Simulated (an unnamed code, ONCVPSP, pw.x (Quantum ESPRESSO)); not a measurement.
## Equation-of-state test of one ONCV potential (radium (Ra))

- Element: Ra (Z = 88)
- Generator: ONCVPSP 4.0.1.1 (patched build)
- Type: optimised norm-conserving Vanderbilt (ONCV)
- Functional: PBEsol
- Relativity: scalar-relativistic
- Frozen core: [Xe] 4f14 5d10
- Valence charge: 10
- Reference configuration: 6s2 6p6 7s1 7p1
- Partial waves: 6s+7s: rc 2.40 bohr, ncon 4, nbas 9, qcut 3.8 1/bohr, 2 projectors; 6p+7p: rc 3.20 bohr, ncon 4, nbas 7, qcut 3.4 1/bohr, 2 projectors; d scattering state at 0.04 Ha: rc 3.15 bohr, ncon 3, nbas 5, qcut 3.3 1/bohr, 1 projector
- Local potential: polynomial inside 2.30 bohr (lpopt 5, dvloc0 0 Ha)
- Core correction: Teter function fitted to the true core (icmod 2), fcfact 0.2

In the d channel the program set the typed energies aside and used 0.050 Ha.

Crystal test: fcc Ra in pw.x 7.5, no spin, 9³ k-points, Fermi–Dirac smearing 0.01 Ry, cutoffs 60/240 Ry. The reference is all-electron LAPW (unnamed code) with the same functional, mesh and smearing; V0 and B0 come from Birch–Murnaghan fits to the pressures at five volumes. Errors are pseudo minus all-electron; Δ is the rms difference of the E(V) curves that follow from these fits, minima aligned, over ±6 % about the mean V0. Mesh and smearing are coarse, so the numbers serve the comparison and aren't converged zero-temperature values; the lattice is a test structure that the element need not adopt.

```csv
V (Å³/atom),P all-electron (GPa),P pseudo (GPa)
64.820,0.04,0.05
66.526,-0.15,-0.15
68.232,-0.33,-0.34
69.938,-0.50,-0.50
71.644,-0.64,-0.65
```

All-electron: a0 = 6.389 Å (V0 = 65.19 Å³/atom), B0 = 7.8 GPa.

Pseudopotential: mean pressure error (GPa): -0.00; a0 (Å): 6.390; a0 error (%): +0.02; B0 error (%): +1.6; Δ (meV/atom): 0.1.

Problem. At the middle volume, how do free energy and pressure move when the wave cutoff is lowered (ecutrho kept at four times it)?

Solution.

```tsv
cutoff (Ry)	shift of F (meV/atom)	shift of P (GPa)
27	+7.0	-0.00
36	+3.7	-0.02
48	+2.1	-0.01
```

Input at the middle volume:

```
&control
  calculation='scf', prefix='x', pseudo_dir='./', outdir='./tmp', tstress=.true., disk_io='none'
/
&system
  ibrav=0, nat=1, ntyp=1, ecutwfc=60, ecutrho=240, nbnd=12,
  occupations='smearing', smearing='fd', degauss=0.01
/
&electrons
  conv_thr=1e-09, mixing_beta=0.4, electron_maxstep=70
/
ATOMIC_SPECIES
Ra 1.0 Ra.UPF
CELL_PARAMETERS angstrom
  0.00000000 3.24329188 3.24329188
  3.24329188 0.00000000 3.24329188
  3.24329188 3.24329188 0.00000000
ATOMIC_POSITIONS crystal
Ra 0.0000 0.0000 0.0000
K_POINTS automatic
9 9 9 0 0 0
```

```bash
pw.x < Ra.scf.in > Ra.scf.out
```

Lines of the output:

```
Message from routine setup:
     using ibrav=0 with symmetry is DISCOURAGED, use correct ibrav instead
     lattice parameter (alat)  =       8.6676  a.u.
     unit-cell volume          =     460.4524 (a.u.)^3
     number of electrons       =        10.00
     number of Kohn-Sham states=           12
     kinetic-energy cutoff     =      60.0000  Ry
     charge density cutoff     =     240.0000  Ry
     scf convergence threshold =      1.0E-09
     Exchange-correlation= PBESOL
     number of k points=    35  Fermi-Dirac smearing, width (Ry)=  0.0100
     iteration #  1     ecut=    60.00 Ry     beta= 0.40
     total energy              =     -56.70282419 Ry
     estimated scf accuracy    <       0.01142928 Ry
     iteration #  2     ecut=    60.00 Ry     beta= 0.40
     total energy              =     -56.70290910 Ry
     estimated scf accuracy    <       0.00136084 Ry
     iteration #  3     ecut=    60.00 Ry     beta= 0.40
     total energy              =     -56.70318576 Ry
     estimated scf accuracy    <       0.00001482 Ry
     iteration #  4     ecut=    60.00 Ry     beta= 0.40
     total energy              =     -56.70318695 Ry
     estimated scf accuracy    <       0.00000014 Ry
     iteration #  5     ecut=    60.00 Ry     beta= 0.40
     total energy              =     -56.70318698 Ry
     estimated scf accuracy    <       0.00000003 Ry
     iteration #  6     ecut=    60.00 Ry     beta= 0.40
     total energy              =     -56.70318699 Ry
     estimated scf accuracy    <          1.2E-09 Ry
     iteration #  7     ecut=    60.00 Ry     beta= 0.40
     the Fermi energy is     5.9934 ev
!    total energy              =     -56.70318699 Ry
     estimated scf accuracy    <          9.5E-11 Ry
     smearing contrib. (-TS)   =      -0.00586747 Ry
     The total energy is F=E-TS. E is the sum of the following terms:
     one-electron contribution =     -11.18379020 Ry
     hartree contribution      =       7.76523300 Ry
     xc contribution           =     -15.87533678 Ry
     ewald contribution        =     -37.40342552 Ry
     convergence has been achieved in   7 iterations
          total   stress  (Ry/bohr**3)                   (kbar)     P=       -3.35
     Message from routine punch:
     Nothing written, as per user request (disk_io='none')
```

The run at the middle volume (35 k-points, 7 iterations) took about 47 s on one core of a shared host (Neoverse-N1, 64 threads, 124 GiB, load 58).
